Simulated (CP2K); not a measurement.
# BPH6 (SMILES [BH3-][PH3+]): GFN2-xTB

Aim: the energy change on altering one bond length of BPH6 at GFN2-xTB, from 2 runs. 

Program for the calculation: CP2K 2026.2.

3 further runs of the same task are left out: 1 that didn't finish, 2 set aside as unsound or not needed.

### Step 1. The system as given

BPH6 has 8 atoms, charge 0, and is taken as a singlet. SMILES: `[BH3-][PH3+]`. Geometry: relaxed at PBE0-D4/def2-TZVP.

Bond lengths: B1–P2 1.910 Å, B1–H3 1.209 Å, B1–H4 1.209 Å, B1–H5 1.209 Å, P2–H6 1.408 Å, P2–H7 1.409 Å, P2–H8 1.408 Å. Some angles: B1–P2–H6 118.0°, B1–P2–H7 118.1°, B1–P2–H8 118.0°, P2–B1–H3 103.8°, P2–B1–H4 103.8°, P2–B1–H5 103.8°, H6–P2–H7 99.7°, H6–P2–H8 99.7°, H7–P2–H8 99.7°, H3–B1–H4 114.5°.

### Step 2. The energy at GFN2-xTB

The input, mol.inp:

```
&FORCE_EVAL
   METHOD Quickstep
   &DFT
      CHARGE 0
      MULTIPLICITY 1
      ! Quickstep
      &QS
         METHOD XTB
         EPS_DEFAULT 1.0E-10
         &XTB
            GFN_TYPE TBLITE
            &TBLITE
               METHOD GFN2
            &END TBLITE
            CHECK_ATOMIC_CHARGES F
         &END XTB
      &END QS
      ! no periodic images
      &POISSON
         PERIODIC NONE
         POISSON_SOLVER ANALYTIC
      &END POISSON
      &SCF
         SCF_GUESS ATOMIC
         EPS_SCF 1.0E-06
         MAX_SCF 150
         ADDED_MOS 4
         &DIAGONALIZATION
            ALGORITHM STANDARD
         &END DIAGONALIZATION
         &MIXING
            METHOD DIRECT_P_MIXING
            ALPHA 0.4
         &END MIXING
         &SMEAR ON
            METHOD FERMI_DIRAC
            ELECTRONIC_TEMPERATURE [K] 300
         &END SMEAR
      &END SCF
      ! extra output
      &PRINT
         &MOMENTS
            PERIODIC F
            REFERENCE COM
            MAX_MOMENT 1
         &END MOMENTS
         &MO ON
            ENERGIES T
            OCCUPATION_NUMBERS T
            NDIGITS 6
            &EACH
               QS_SCF 0
            &END EACH
            ADD_LAST NUMERIC
         &END MO
         &HIRSHFELD OFF
         &END HIRSHFELD
      &END PRINT
   &END DFT
   ! atoms, cell and kinds
   &SUBSYS
      ! box in angstrom
      &CELL
         ABC [angstrom] 19.5 18.6 19.3
         PERIODIC NONE
      &END CELL
      &COORD
         B      9.129050     9.572700     8.690600
         P     10.119050     9.163900    10.272300
         H      7.991750     9.688600     9.084500
         H      9.317350     8.615300     7.976600
         H      9.629650    10.599700     8.294700
         H     10.103950    10.101200    11.323400
         H     11.508250     8.965200    10.151700
         H      9.774350     8.000300    10.987200
      &END COORD
   &END SUBSYS
&END FORCE_EVAL

&GLOBAL
   PROJECT mol
   RUN_TYPE ENERGY
   PRINT_LEVEL MEDIUM
&END GLOBAL
```

Command:

```
OMP_NUM_THREADS=1 cp2k.psmp -i mol.inp > mol.out 2>&1
```

What it wrote, shortened:

```text
CP2K| version string:                                       CP2K version 2026.2
[...]
 GLOBAL| Method name                                                        CP2K
[...]
 GLOBAL| Run type                                                         ENERGY
[...]
                             - Atoms:                                          8
[...]
                             - Spherical basis functions:                     19
[...]
 Number of electrons:                                                         14
[...]
  *** SCF run converged in    12 steps ***
[...]
  Fermi energy:                                                -0.22600810464186
[...]
 TB_DIPOLE| Moment [Debye]          1.46032400      -0.60307856       2.33322802
 TB_DIPOLE| Derivative [a.u.]       0.00000000       0.00000000       0.00000000
[...]
 ENERGY| Total FORCE_EVAL ( QS ) energy [hartree]             -6.795573732566027
[...]
```

Wall time 0.26 s (1 thread of Arm Neoverse V1, shared host).

### Step 3. The distorted shape, same level

The input, qs.inp:

```
&GLOBAL
  PROJECT qs
  RUN_TYPE ENERGY
  PRINT_LEVEL MEDIUM
&END

&FORCE_EVAL
  METHOD QS
  &DFT
    CHARGE 0
    MULTIPLICITY 1
    &QS
      METHOD XTB
      EPS_DEFAULT 1.0E-10
      &XTB
        GFN_TYPE TBLITE
        &TBLITE
          METHOD GFN2
        &END
        CHECK_ATOMIC_CHARGES F
      &END
    &END
    &POISSON
      PERIODIC NONE
      POISSON_SOLVER ANALYTIC
    &END
    &SCF
      SCF_GUESS ATOMIC
      EPS_SCF 1.0E-06
      MAX_SCF 150
      ADDED_MOS 4
      &DIAGONALIZATION
        ALGORITHM STANDARD
      &END
      &MIXING
        METHOD DIRECT_P_MIXING
        ALPHA 0.4
      &END
      &SMEAR ON
        METHOD FERMI_DIRAC
        ELECTRONIC_TEMPERATURE [K] 300
      &END
    &END
    &PRINT
      &MOMENTS
        PERIODIC F
        REFERENCE COM
        MAX_MOMENT 1
      &END
      &MO ON
        ENERGIES T
        OCCUPATION_NUMBERS T
        NDIGITS 6
        &EACH
          QS_SCF 0
        &END
        ADD_LAST NUMERIC
      &END
      &HIRSHFELD OFF
      &END
    &END
  &END
  &SUBSYS
    &CELL
      ABC [angstrom] 19.5 18.9 19.3
      PERIODIC NONE
    &END
    &COORD
      B      9.129050     9.568653     8.690600
      P     10.119050     9.159853    10.272300
      H      7.991750     9.684553     9.084500
      H      9.317350     8.611253     7.976600
      H      9.779827    10.903747     8.175932
      H     10.103950    10.097153    11.323400
      H     11.508250     8.961153    10.151700
      H      9.774350     7.996253    10.987200
    &END
  &END
&END
```

Command:

```
OMP_NUM_THREADS=1 cp2k.psmp qs.inp > qs.out
```

What it wrote, shortened:

```text
CP2K| version string:                                       CP2K version 2026.2
[...]
 GLOBAL| Method name                                                        CP2K
[...]
 GLOBAL| Run type                                                         ENERGY
[...]
                             - Atoms:                                          8
[...]
                             - Spherical basis functions:                     19
[...]
 Number of electrons:                                                         14
[...]
  *** SCF run converged in    11 steps ***
[...]
  Fermi energy:                                                -0.22998880122169
[...]
 TB_DIPOLE| Moment [Debye]          1.17793854      -1.38847212       2.75625730
 TB_DIPOLE| Derivative [a.u.]       0.00000000       0.00000000       0.00000000
[...]
 ENERGY| Total FORCE_EVAL ( QS ) energy [hartree]             -6.768870039963345
[...]
```

Wall time 0.27 s (1 thread of Arm Neoverse V1, shared host).

### Step 4. Summary of results

Level: GFN2-xTB.

| quantity | value |
| --- | --- |
| first shape: total energy | -6.79557 Eh |
| first shape: dipole moment (from atomic charges alone) | 2.82 D |
| first shape: HOMO energy | -10.52 eV |
| first shape: LUMO energy | -5.22 eV |
| first shape: HOMO–LUMO gap | 5.31 eV |
| distorted shape: total energy | -6.76887 Eh |
| distorted shape: dipole moment (from atomic charges alone) | 3.30 D |
| distorted shape: HOMO energy | -10.28 eV |
| distorted shape: LUMO energy | -5.34 eV |
| distorted shape: HOMO–LUMO gap | 4.94 eV |
| energy change with the B1–H5 bond stretched from 1.209 to 1.572 Å | 0.727 eV |

With the B1–H5 bond stretched from 1.209 to 1.572 Å the energy rises by 0.73 eV (16.8 kcal/mol). The first shape isn't relaxed at this level, so the change isn't measured from a minimum. The dipole (first shape) comes from point charges on the atoms alone, without atomic dipoles, so it is partial. The dipole (distorted shape) comes from point charges on the atoms alone, without atomic dipoles, so it is partial.
